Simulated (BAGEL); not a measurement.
# UHF/STO-3G (density fitting with cc-pvqz-jkfit) run of PH2 (SMILES [PH2])

Aim: the energy change on altering one bond length of PH2 at UHF/STO-3G (density fitting with cc-pvqz-jkfit), from 2 runs. 

The calculation is run with BAGEL 1.2.2.

3 further runs of the same task are left out: 1 that didn't finish, 2 set aside as unsound or not needed.

**1. Starting point**

PH2: 3 atoms, total charge 0, spin state doublet. As SMILES, `[PH2]`. The coordinates come from a PBE0-D4/def2-TZVP relaxation.

Bond lengths: P1–H2 1.424 Å, P1–H3 1.424 Å. Angles: H2–P1–H3 91.5°.

**2. A single-point energy at UHF/STO-3G (density fitting with cc-pvqz-jkfit)**

Input file job.json:

```json
{ "bagel" : [

{
  "title" : "molecule",
  "basis" : "sto-3g",
  "df_basis" : "cc-pvqz-jkfit",
  "angstrom" : true,
  "geometry" : [
    { "atom" : "P", "xyz" : [       0.525730,      -0.309370,       0.258210 ] },
    { "atom" : "H", "xyz" : [       0.114640,       1.051490,       0.176750 ] },
    { "atom" : "H", "xyz" : [      -0.640370,      -0.742120,      -0.434970 ] }
  ]
},

{
  "title" : "uhf",
  "nopen" : 1
},

{
  "title" : "print",
  "file" : "orbitals.molden",
  "orbitals" : true
}

]}
```

Run with:

```
$ BAGEL_NUM_THREADS=1 BAGEL job.json > job.out
```

What it wrote:

```text
* using 1 threads per process

  ===============================================================
  ===============================================================

  *** Geometry ***

  { "atom" : "P", "xyz" : [      0.993486,     -0.584625,      0.487946 ] },
  { "atom" : "H", "xyz" : [      0.216638,      1.987028,      0.334009 ] },
  { "atom" : "H", "xyz" : [     -1.210124,     -1.402404,     -0.821974 ] },

  Number of auxiliary basis functions:      250

  Since a DF basis is specified, we compute 2- and 3-index integrals:
    o Being stored without compression. Storage requirement is 0.000 GB

  Number of basis functions:       11
  Number of electrons      :       17

    * METHOD: MOLECULE                             0.03

  *** Open-shell HF ***

  === Nuclear Repulsion ===
    11.4083856825

      * DIIS with orbital gradients will be used.

  === UHF iteration (sto-3g) ===
      0       -338.02487091          0.01006754           0.00
      1       -338.02740906          0.00147514           0.00
      2       -338.02776414          0.00048696           0.00
      3       -338.02792774          0.00005384           0.00
      4       -338.02797428          0.00001786           0.00
      5       -338.02799901          0.00000939           0.00
      6       -338.02800775          0.00000053           0.00
      7       -338.02800775          0.00000010           0.00
      8       -338.02800775          0.00000005           0.00
      9       -338.02800775          0.00000001           0.00
     10       -338.02800775          0.00000000           0.00
    * SCF iteration converged.

    * S^2 (UHF) is 0.7576

    * Permanent dipole moment:
           (    0.124639,    -0.073343,     0.061217) a.u.

    * METHOD: UHF                                  0.05

    * METHOD: PRINT                                0.00

  ===============================================================
```

Wall time 0.24 s (1 thread of Arm Neoverse V2, shared host).

**3. The distorted shape, same level**

Input file hf.json:

```json
{ "bagel": [

{
  "title": "molecule",
  "basis": "sto-3g",
  "df_basis": "cc-pvqz-jkfit",
  "angstrom": "true",
  "geometry": [
    { "atom": "P", "xyz": [       1.019026,      -1.942362,       0.355960 ] },
    { "atom": "H", "xyz": [       0.114640,       1.051490,       0.176750 ] },
    { "atom": "H", "xyz": [      -0.147074,      -2.375112,      -0.337220 ] }
  ]
},

{
  "title": "uhf",
  "nopen": 1
},

{
  "title": "print",
  "file": "orbitals.molden",
  "orbitals": "true"
}

]}
```

Run with:

```
$ BAGEL_NUM_THREADS=1 BAGEL hf.json > hf.out
```

What it wrote:

```text
* using 1 threads per process

  ===============================================================
  ===============================================================

  *** Geometry ***

  { "atom" : "P", "xyz" : [      1.925680,     -3.670532,      0.672667 ] },
  { "atom" : "H", "xyz" : [      0.216638,      1.987028,      0.334009 ] },
  { "atom" : "H", "xyz" : [     -0.277930,     -4.488311,     -0.637253 ] },

  Number of auxiliary basis functions:      250

  Since a DF basis is specified, we compute 2- and 3-index integrals:
    o Being stored without compression. Storage requirement is 0.000 GB

  Number of basis functions:       11
  Number of electrons      :       17

    * METHOD: MOLECULE                             0.03

  *** Open-shell HF ***

  === Nuclear Repulsion ===
     8.2606730207

      * DIIS with orbital gradients will be used.

  === UHF iteration (sto-3g) ===
      0       -337.56649307          0.04756724           0.00
      1       -337.42690596          0.09014715           0.00
      2       -337.53453160          0.06599798           0.00
      3       -337.71742808          0.00775825           0.00
      4       -337.76935069          0.00330743           0.00
      5       -337.87845960          0.00411382           0.00
      6       -337.87210587          0.00416877           0.00
      7       -337.90299198          0.00223042           0.00
      8       -337.90832334          0.00098887           0.00
      9       -337.90850285          0.00036794           0.00
     10       -337.90853877          0.00005841           0.00
     11       -337.90854215          0.00002344           0.00
     12       -337.90854287          0.00000692           0.00
     13       -337.90854302          0.00000179           0.00
     14       -337.90854304          0.00000079           0.00
     15       -337.90854304          0.00000033           0.00
     16       -337.90854304          0.00000008           0.00
     17       -337.90854304          0.00000004           0.00
     18       -337.90854304          0.00000001           0.00
    * SCF iteration converged.

    * S^2 (UHF) is 1.7520

    * Permanent dipole moment:
           (    0.084223,     0.042501,     0.051276) a.u.

    * METHOD: UHF                                  0.06

    * METHOD: PRINT                                0.00

  ===============================================================
```

Wall time 0.26 s (1 thread of Arm Neoverse V2, shared host).

**4. Outcome**

Level: UHF/STO-3G (density fitting with cc-pvqz-jkfit).

| quantity | value |
| --- | --- |
| first shape: total energy | -338.02801 Eh |
| first shape: dipole moment | 0.40 D |
| first shape: ⟨S²⟩ | 0.758 |
| distorted shape: total energy | -337.90854 Eh |
| distorted shape: dipole moment | 0.27 D |
| distorted shape: ⟨S²⟩ | 1.752 |
| energy change with the P1–H2 bond stretched from 1.424 to 3.133 Å | 3.251 eV |

In words: With the P1–H2 bond stretched from 1.424 to 3.133 Å the energy rises by 3.25 eV (314 kJ/mol). The first shape isn't relaxed at this level, so the change isn't measured from a minimum. The minimal basis adds a large error of its own. ⟨S²⟩ (distorted shape) is 1.75 where a pure doublet has 0.75: the reference is spin-contaminated.
